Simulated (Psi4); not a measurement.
# BNH3 (SMILES B[NH]) at UHF/cc-pVTZ-DK (sfX2C, sweep point 2)

Aim: the vertical doublet–quartet gap of BNH3 at UHF/cc-pVTZ-DK (sfX2C, sweep point 2), from 2 runs. 

The calculation is run with Psi4 1.11.

## 1. The system as given

BNH3: 5 atoms, total charge 0, spin state doublet. As SMILES, `B[NH]`. The shape is that of a PBE0-D4/def2-TZVP optimisation.

Bond lengths: B1–N2 1.329 Å, B1–H3 1.210 Å, B1–H4 1.204 Å, N2–H5 0.999 Å. Angles: B1–N2–H5 163.9°, N2–B1–H3 118.8°, N2–B1–H4 121.2°, H3–B1–H4 119.9°.

## 2. The energy at UHF/cc-pVTZ-DK (sfX2C, sweep point 2)

Contents of job.dat:

```
memory 1600 MB

molecule geom {
  0 2
  B     -0.310800    -0.370100    -0.091600
  N      0.531200     0.655200    -0.019800
  H     -0.414800    -1.107400     0.862500
  H     -0.964100    -0.573100    -1.081900
  H      1.208400     1.321700     0.289300
  units angstrom
  symmetry c1
}

set {
  basis cc-pVTZ-DK
  reference uhf
  puream true
  scf_type pk
  maxiter 150
  relativistic x2c
}

E, wfn = energy('hf', return_wfn=True)
print_variables()
```

On the command line:

```bash
$ psi4 -n 1 job.dat job.out
```

job.out:

```text
[...]
  Running in c1 symmetry.
[...]
  Nuclear repulsion =   27.148135806541628
[...]
  Multiplicity = 2
[...]
  Nalpha       = 8
  Nbeta        = 7
[...]
    Number of basis functions: 102
[...]
    WARNING: The X2C and Dirac Hamiltonians have substatially different eigenvalues!
             This is probably caused by the recontraction of the basis set.
[...]
   @UHF iter   1:   -80.77737511208940   -8.45537e-01   4.07953e-03 DIIS/ADIIS
[...]
   @UHF iter  11:   -80.90805133949998   -1.79747e-07   8.84280e-07 DIIS
[...]
   @S^2 Observed:                7.738879418E-01
[...]
    Orbital Energies [Eh]
    ---------------------
    Alpha Occupied:
       1A    -15.606249     2A     -7.592136     3A     -1.191006
       4A     -0.773787     5A     -0.606146     6A     -0.585015
       7A     -0.482578     8A     -0.428556
    Alpha Virtual:
       9A      0.133953    10A      0.140813    11A      0.208724
      12A      0.240551    13A      0.243631    14A      0.286471
      15A      0.308838    16A      0.356513    17A      0.465320
      18A      0.528967    19A      0.538510    20A      0.572614
      21A      0.639459    22A      0.644998    23A      0.713265
      24A      0.717835    25A      0.767450    26A      0.775611
[...]
  @UHF Final Energy:   -80.90805133949998
   => Energetics <=
    Nuclear Repulsion Energy =             27.1481358065416281
    One-Electron Energy =                -162.3708912587602526
    Two-Electron Energy =                  54.3147041127186370
    Total Energy =                        -80.9080513394999912
  UHF NO Occupations:
  HONO-2 :    6  A 1.9967664
  HONO-1 :    7  A 1.9946277
[...]
 Multipole Moments:
 ------------------------------------------------------------------------------------
     Multipole            Electronic (a.u.)      Nuclear  (a.u.)        Total (a.u.)
 ------------------------------------------------------------------------------------
 L = 1.  Multiply by 2.5417464519 to convert [e a0] to [Debye]
 Dipole X            :          0.5665923           -0.1195010            0.4470913
 Dipole Y            :          0.7713811           -0.2989976            0.4723835
 Dipole Z            :         -0.0800616            0.2333867            0.1533251
 Magnitude           :                                                    0.6682405
[...]
```

Run time: 3.6 s. Hardware: 1 thread of Intel Xeon Platinum 8375C at 2.90GHz (Ice Lake), shared host; peak memory 0.42 GiB.

## 3. The quartet

Contents of input.in:

```
memory 1600 MB

molecule system {
  0 4
  B     -0.310800    -0.370100    -0.091600
  N      0.531200     0.655200    -0.019800
  H     -0.414800    -1.107400     0.862500
  H     -0.964100    -0.573100    -1.081900
  H      1.208400     1.321700     0.289300
  symmetry c1
}

set basis cc-pVTZ-DK
set reference uhf
set puream true
set scf_type pk
set maxiter 150
set relativistic x2c

result, w = energy("scf", return_wfn=True)
```

On the command line:

```bash
$ psi4 -i input.in -o input.out -n 1
```

input.out:

```text
[...]
  Running in c1 symmetry.
[...]
  Nuclear repulsion =   27.148135806541628
[...]
  Multiplicity = 4
[...]
  Nalpha       = 9
  Nbeta        = 6
[...]
    Number of basis functions: 102
[...]
    WARNING: The X2C and Dirac Hamiltonians have substatially different eigenvalues!
             This is probably caused by the recontraction of the basis set.
[...]
   @UHF iter   1:   -80.65318150258045   -7.21344e-01   2.60811e-03 DIIS/ADIIS
[...]
   @UHF iter  11:   -80.71321223627660   -2.61899e-08   5.26740e-07 DIIS
[...]
   @S^2 Observed:                3.781133199E+00
[...]
    Orbital Energies [Eh]
    ---------------------
    Alpha Occupied:
       1A    -15.742095     2A     -7.552842     3A     -1.337687
       4A     -0.872729     5A     -0.703503     6A     -0.694389
       7A     -0.592524     8A     -0.439396     9A     -0.190495
    Alpha Virtual:
      10A      0.093091    11A      0.193985    12A      0.231799
      13A      0.241948    14A      0.293113    15A      0.301226
      16A      0.317449    17A      0.416847    18A      0.505761
      19A      0.506200    20A      0.559585    21A      0.572990
      22A      0.600481    23A      0.641163    24A      0.677714
      25A      0.728016    26A      0.751718    27A      0.891413
[...]
  @UHF Final Energy:   -80.71321223627660
   => Energetics <=
    Nuclear Repulsion Energy =             27.1481358065416281
    One-Electron Energy =                -161.4937897161130991
    Two-Electron Energy =                  53.6324416732948706
    Total Energy =                        -80.7132122362766040
  UHF NO Occupations:
  HONO-2 :    7  A 1.0000000
  HONO-1 :    8  A 1.0000000
[...]
 Multipole Moments:
 ------------------------------------------------------------------------------------
     Multipole            Electronic (a.u.)      Nuclear  (a.u.)        Total (a.u.)
 ------------------------------------------------------------------------------------
 L = 1.  Multiply by 2.5417464519 to convert [e a0] to [Debye]
 Dipole X            :          1.4276059           -0.1195010            1.3081049
 Dipole Y            :          1.7987166           -0.2989976            1.4997190
 Dipole Z            :          0.0258655            0.2333867            0.2592522
 Magnitude           :                                                    2.0068650
[...]
```

Run time: 3.6 s. Hardware: 1 thread of Intel Xeon Platinum 8375C at 2.90GHz (Ice Lake), shared host; peak memory 0.42 GiB.

## 4. Outcome

At UHF/cc-pVTZ-DK (sfX2C, sweep point 2):

```
                                        quantity         value
                           doublet: total energy  -80.90805 Eh
                          doublet: dipole moment        1.70 D
     doublet: HOMO energy (highest over α and β)     -11.66 eV
      doublet: LUMO energy (lowest over α and β)       2.28 eV
                                   doublet: ⟨S²⟩         0.774
                           quartet: total energy  -80.71321 Eh
                          quartet: dipole moment        5.10 D
     quartet: HOMO energy (highest over α and β)      -5.18 eV
      quartet: LUMO energy (lowest over α and β)      -0.17 eV
                                   quartet: ⟨S²⟩         3.781
vertical energy of the quartet above the doublet      5.302 eV
```

At this shape the quartet lies 5.30 eV (122 kcal/mol) above the doublet.
